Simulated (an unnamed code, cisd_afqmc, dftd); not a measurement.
System: C₃H₆, charge 0, singlet. C3H6 (SMILES C1CC1).
B3LYP-D3(BJ)/def2-TZVP minimum from the unnamed code:
```xyz
9

C      0.0021     0.8680     0.0015
C      0.7506    -0.4358    -0.0075
C     -0.7527    -0.4321     0.0060
H      0.0117     1.4536     0.9108
H     -0.0045     1.4568    -0.9058
H      1.2503    -0.7291    -0.9208
H      1.2665    -0.7323     0.8958
H     -1.2539    -0.7261     0.9183
H     -1.2701    -0.7229    -0.8983
```
Charge 0, spin multiplicity 1.

Wanted: enthalpy of formation at 298 K (by atomisation, with harmonic B3LYP-D3(BJ) thermal terms and the atoms' measured values of the G2/97 table; no spin-orbit terms), in kcal/mol. Open shells are spin-unrestricted; no spin-orbit coupling. Correlated methods leave the cores frozen. Rows without X2C or -DK are non-relativistic. AFQMC is phaseless with a CISD trial state; ± is one standard error, without the phaseless bias. Outlying blocks are dropped, and bars are widened where a walk drifts. Over all cases where full CI ran beside it in this data, AFQMC minus full CI had a median of +0.1 mEh and passed +0.4 mEh in a tenth of the cases. CBS(X,Y): correlation extrapolated as X^-3, Hartree-Fock from the larger set. A bracket is a step between two methods taken in the basis named. The functionals are non-relativistic, so their misses hold any scalar relativity. '+ core + X2C': CCSD(T) terms for core correlation (cc-pwCVTZ) and scalar relativity (cc-pVTZ-DK). For partners of very few electrons the exact lower level stands in for a higher one.

Measured: 12.8 kcal/mol, 53.6 kJ/mol (Active Thermochemical Tables 1.112 (ions: stationary electron), as tabulated in the package chemicals); atomic spin-orbit terms, which the calculations lack, would raise the computed values.

```csv
level,program,enthalpy of formation at 298 K (kcal/mol),error against that value
HF/cc-pVTZ,unnamed code,221.7,208.9
PBE/def2-TZVPD,unnamed code,-1.0,-13.8
r2SCAN/def2-TZVPD,unnamed code,12.4,-0.4
r2SCANh-D4/def2-TZVPD,unnamed code + dftd4,14.6,1.8
CAM-B3LYP-D3(BJ)/def2-TZVPD,unnamed code + dftd3,10.4,-2.4
wB97X-V/def2-TZVPD,unnamed code,12.3,-0.5
wB97M-V/def2-TZVPD,unnamed code,12.0,-0.8
CCSD/cc-pVDZ,unnamed code,78.9,66.1
CCSD/cc-pVQZ,unnamed code,32.8,20.0
CCSD(T)/cc-pVTZ,unnamed code,32.5,19.7
"CCSD(T)/CBS(cc-pVTZ,cc-pVQZ)",unnamed code,15.3,2.5
CCSDT(Q)/cc-pVDZ,unnamed code,71.7,58.9
AFQMC/CISD/cc-pVDZ,cisd_afqmc,71.5 ± 0.3,58.7
"CCSD(T)/CBS(cc-pVTZ,cc-pVQZ) + [CCSDT(Q) - CCSD(T)]/cc-pVDZ + core + X2C",unnamed code,12.0,-0.8
```
